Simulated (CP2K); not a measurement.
# UPBE/DZVP-MOLOPT-SR-GTH (core potential) run of AlNH3O (SMILES [NH2][Al][OH])

Aim: the energy change on altering one bond length of AlNH3O at UPBE/DZVP-MOLOPT-SR-GTH (core potential), from 2 runs. 

Program for the calculation: CP2K 2026.2.

1 further run of the same task is left out (set aside as unsound or not needed).

**1. The structure to begin with**

AlNH3O has 6 atoms, charge 0, and is taken as a doublet. As SMILES, `[NH2][Al][OH]`. The shape is that of a PBE0-D4/def2-TZVP optimisation. This is one conformer, not always the lowest.

Bond lengths: N1–Al2 1.769 Å, Al2–O3 1.705 Å, N1–H4 1.009 Å, N1–H5 1.006 Å, O3–H6 0.956 Å. Angles: N1–Al2–O3 116.1°, Al2–N1–H4 124.1°, Al2–N1–H5 125.0°, Al2–O3–H6 122.8°, H4–N1–H5 110.9°.

**2. The energy at UPBE/DZVP-MOLOPT-SR-GTH (core potential)**

Input file molecule.xyz:

```xyz
6

N     -0.923900     0.240200    -0.760800
Al     0.595200     0.601300     0.070700
O      1.194100    -0.618500     1.101200
H     -1.434300    -0.623600    -0.657200
H     -1.394700     0.861600    -1.396800
H      2.005700    -0.525100     1.596800
```

Input file molecule.inp:

```
&GLOBAL
  PROJECT_NAME molecule
  RUN_TYPE ENERGY
  PRINT_LEVEL MEDIUM
&END GLOBAL

&FORCE_EVAL
  METHOD QUICKSTEP
  &DFT
    BASIS_SET_FILE_NAME BASIS_MOLOPT
    POTENTIAL_FILE_NAME GTH_POTENTIALS
    CHARGE 0
    MULTIPLICITY 2
    SPIN_POLARIZED T
    &QS
      METHOD GPW
      EPS_DEFAULT 1.0E-10
    &END QS
    &MGRID
      CUTOFF 400
      REL_CUTOFF 50
      NGRIDS 4
    &END MGRID
    &POISSON
      PERIODIC NONE
      POISSON_SOLVER MULTIPOLE
    &END POISSON
    &SCF
      SCF_GUESS ATOMIC
      EPS_SCF 1.0E-05
      MAX_SCF 40
      &OT ON
        MINIMIZER DIIS
        PRECONDITIONER FULL_ALL
      &END OT
      &OUTER_SCF
        EPS_SCF 1.0E-05
        MAX_SCF 2
      &END OUTER_SCF
    &END SCF
    &XC
      &XC_FUNCTIONAL PBE
      &END XC_FUNCTIONAL
    &END XC
    &PRINT
      &MOMENTS
        PERIODIC F
        REFERENCE COM
        MAX_MOMENT 1
      &END MOMENTS
      &MO_CUBES
        NLUMO 2
        NHOMO -1
        WRITE_CUBE F
      &END MO_CUBES
      &HIRSHFELD OFF
      &END HIRSHFELD
    &END PRINT
  &END DFT
  &SUBSYS
    &CELL
      ABC [angstrom] 10.4 8.5 10
      PERIODIC NONE
    &END CELL
    &TOPOLOGY
      COORD_FILE_NAME molecule.xyz
      COORD_FILE_FORMAT XYZ
      &CENTER_COORDINATES
      &END CENTER_COORDINATES
    &END TOPOLOGY
    &KIND N
      BASIS_SET DZVP-MOLOPT-SR-GTH-q5
      POTENTIAL GTH-PBE-q5
    &END KIND
    &KIND Al
      BASIS_SET DZVP-MOLOPT-SR-GTH-q3
      POTENTIAL GTH-PBE-q3
    &END KIND
    &KIND O
      BASIS_SET DZVP-MOLOPT-SR-GTH-q6
      POTENTIAL GTH-PBE-q6
    &END KIND
    &KIND H
      BASIS_SET DZVP-MOLOPT-SR-GTH-q1
      POTENTIAL GTH-PBE-q1
    &END KIND
  &END SUBSYS
&END FORCE_EVAL
```

The run is started by

```sh
$ OMP_NUM_THREADS=1 cp2k.psmp molecule.inp > molecule.out
```

Log:

```text
CP2K| version string:                                       CP2K version 2026.2
[...]
 GLOBAL| Method name                                                        CP2K
[...]
 GLOBAL| Run type                                                         ENERGY
[...]
 DFT| Spin unrestricted (spin-polarized) Kohn-Sham calculation               UKS
 DFT| Multiplicity                                                             2
[...]
 DFT| Charge                                                                   0
[...]
 FUNCTIONAL| PBE:
 QS| Method:                                                                 GPW
[...]
 QS| Density cutoff [a.u.]:                                                200.0
[...]
 QS| Relative density cutoff [a.u.]:                                        25.0
[...]
                             - Atoms:                                          6
[...]
                             - Spherical basis functions:                     54
[...]
 Number of electrons:                                                          9
[...]
     1 OT DIIS     0.15E+00    1.7     0.10744128       -28.2981963732 -2.83E+01
[...]
    17 OT DIIS     0.15E+00    1.9     0.00000858       -29.8311724013 -3.68E-08
  *** SCF run converged in    17 steps ***
[...]
  Overlap energy of the core charge distribution:               0.00000025909402
  Self energy of the core charge distribution:                -76.25014363083001
  Core Hamiltonian energy:                                     22.04233659118442
  Hartree energy:                                              32.31226677960862
  Exchange-correlation energy:                                 -7.93563240039084
  Total energy:                                               -29.83117240133378
[...]
                     Mulliken Population Analysis
 #  Atom  Element  Kind  Atomic population (alpha,beta) Net charge  Spin moment
       1     N        1         2.680467     2.674761    -0.355228     0.005705
       2     Al       2         1.731079     0.788137     0.480784     0.942942
       3     O        3         3.244081     3.192897    -0.436978     0.051184
       4     H        4         0.454302     0.444937     0.100761     0.009365
       5     H        4         0.453405     0.455043     0.091552    -0.001638
       6     H        4         0.436666     0.444225     0.119109    -0.007559
 # Total charge and spin        9.000000     8.000000     0.000000     1.000000
[...]
  Dipole moment [Debye]
    X=  0.2315721E+00 Y=  0.8732594E+00 Z= -0.2757082E+00  Total=      0.9445754
[...]
 HOMO - LUMO gap [eV] :    3.351420
 ENERGY| Total FORCE_EVAL ( QS ) energy [hartree]            -29.831172401333784
[...]
```

Wall time 35 s (1 thread of Arm Neoverse V1, shared host); peak memory 0.9 GiB.

**3. The distorted shape at the same level**

Input file job.inp:

```
&FORCE_EVAL
   METHOD QUICKSTEP
   &DFT
      BASIS_SET_FILE_NAME BASIS_MOLOPT
      POTENTIAL_FILE_NAME GTH_POTENTIALS
      CHARGE 0
      MULTIPLICITY 2
      UKS T
      # Quickstep
      &QS
         METHOD GPW
         EPS_DEFAULT 1.0E-10
      &END QS
      &MGRID
         CUTOFF 400
         REL_CUTOFF 50
         NGRIDS 4
      &END MGRID
      # isolated system
      &POISSON
         PERIODIC NONE
         POISSON_SOLVER MULTIPOLE
      &END POISSON
      # self-consistent field
      &SCF
         SCF_GUESS ATOMIC
         EPS_SCF 1.0E-05
         MAX_SCF 40
         &OT ON
            MINIMIZER DIIS
            PRECONDITIONER FULL_ALL
         &END OT
         &OUTER_SCF
            EPS_SCF 1.0E-05
            MAX_SCF 2
         &END OUTER_SCF
      &END SCF
      &XC
         &XC_FUNCTIONAL PBE
         &END XC_FUNCTIONAL
      &END XC
      &PRINT
         &MOMENTS
            PERIODIC F
            REFERENCE COM
            MAX_MOMENT 1
         &END MOMENTS
         &MO_CUBES
            NLUMO 2
            NHOMO -1
            WRITE_CUBE F
         &END MO_CUBES
         &HIRSHFELD OFF
         &END HIRSHFELD
      &END PRINT
   &END DFT
   &SUBSYS
      &CELL
         ABC [angstrom] 10.8 9 10.5
         PERIODIC NONE
      &END CELL
      &COORD
         SCALED T
         N    0.40360319   0.48584972   0.44224690
         Al   0.54426060   0.52597194   0.52143738
         O    0.59971431   0.39043861   0.61958024
         H    0.35634394   0.38987194   0.45211357
         H    0.32513755   0.61012806   0.33321976
         H    0.67486245   0.40081639   0.66678024
      &END COORD
      &KIND N
         BASIS_SET DZVP-MOLOPT-SR-GTH-q5
         POTENTIAL GTH-PBE-q5
      &END KIND
      &KIND Al
         BASIS_SET DZVP-MOLOPT-SR-GTH-q3
         POTENTIAL GTH-PBE-q3
      &END KIND
      &KIND O
         BASIS_SET DZVP-MOLOPT-SR-GTH-q6
         POTENTIAL GTH-PBE-q6
      &END KIND
      &KIND H
         BASIS_SET DZVP-MOLOPT-SR-GTH-q1
         POTENTIAL GTH-PBE-q1
      &END KIND
   &END SUBSYS
&END FORCE_EVAL

&GLOBAL
   PROJECT job
   RUN_TYPE ENERGY
   PRINT_LEVEL MEDIUM
&END GLOBAL
```

The run is started by

```sh
$ OMP_NUM_THREADS=1 cp2k.psmp -i job.inp -o job.out
```

Log:

```text
CP2K| version string:                                       CP2K version 2026.2
[...]
 GLOBAL| Method name                                                        CP2K
[...]
 GLOBAL| Run type                                                         ENERGY
[...]
 DFT| Spin unrestricted (spin-polarized) Kohn-Sham calculation               UKS
 DFT| Multiplicity                                                             2
[...]
 DFT| Charge                                                                   0
[...]
 FUNCTIONAL| PBE:
 QS| Method:                                                                 GPW
[...]
 QS| Density cutoff [a.u.]:                                                200.0
[...]
 QS| Relative density cutoff [a.u.]:                                        25.0
[...]
                             - Atoms:                                          6
[...]
                             - Spherical basis functions:                     54
[...]
 Number of electrons:                                                          9
[...]
     1 OT DIIS     0.15E+00    2.0     0.11694960       -28.2879655968 -2.83E+01
[...]
    27 OT DIIS     0.15E+00    2.1     0.00000902       -29.6892150021 -3.48E-08
  *** SCF run converged in    27 steps ***
[...]
  Overlap energy of the core charge distribution:               0.00000014490513
  Self energy of the core charge distribution:                -76.25014363083001
  Core Hamiltonian energy:                                     21.63901132640281
  Hartree energy:                                              32.68795700750299
  Exchange-correlation energy:                                 -7.76603985007760
  Total energy:                                               -29.68921500209668
[...]
                     Mulliken Population Analysis
 #  Atom  Element  Kind  Atomic population (alpha,beta) Net charge  Spin moment
       1     N        1         2.777798     2.824453    -0.602251    -0.046654
       2     Al       2         1.714445     0.779694     0.505862     0.934751
       3     O        3         3.241661     3.190240    -0.431901     0.051420
       4     H        4         0.450591     0.436057     0.113353     0.014534
       5     H        4         0.378461     0.325086     0.296452     0.053375
       6     H        4         0.437044     0.444471     0.118485    -0.007426
 # Total charge and spin        9.000000     8.000000    -0.000000     1.000000
[...]
  Dipole moment [Debye]
    X=  0.6326688E-01 Y=  0.1314941E+01 Z= -0.6204102E+00  Total=      1.4553290
[...]
 HOMO - LUMO gap [eV] :    2.397290
 ENERGY| Total FORCE_EVAL ( QS ) energy [hartree]            -29.689215002096681
[...]
```

Wall time 60 s (1 thread of Arm Neoverse V1, shared host); peak memory 1.1 GiB.

**4. Results**

At UPBE/DZVP-MOLOPT-SR-GTH (core potential):

| quantity | value |
| --- | --- |
| first shape: total energy | -29.83117 Eh |
| first shape: dipole moment | 0.94 D |
| first shape: HOMO energy (highest over α and β) | -4.61 eV |
| first shape: LUMO energy (lowest over α and β) | -2.49 eV |
| first shape: ⟨S²⟩ | 0.753 |
| distorted shape: total energy | -29.68922 Eh |
| distorted shape: dipole moment | 1.46 D |
| distorted shape: HOMO energy (highest over α and β) | -4.61 eV |
| distorted shape: LUMO energy (lowest over α and β) | -3.18 eV |
| distorted shape: ⟨S²⟩ | 0.756 |
| energy change with the N1–H5 bond stretched from 1.006 to 1.811 Å | 3.863 eV |

**Reading.** With the N1–H5 bond stretched from 1.006 to 1.811 Å the energy rises by 3.86 eV (373 kJ/mol). The first shape isn't relaxed at this level, so the change isn't measured from a minimum.
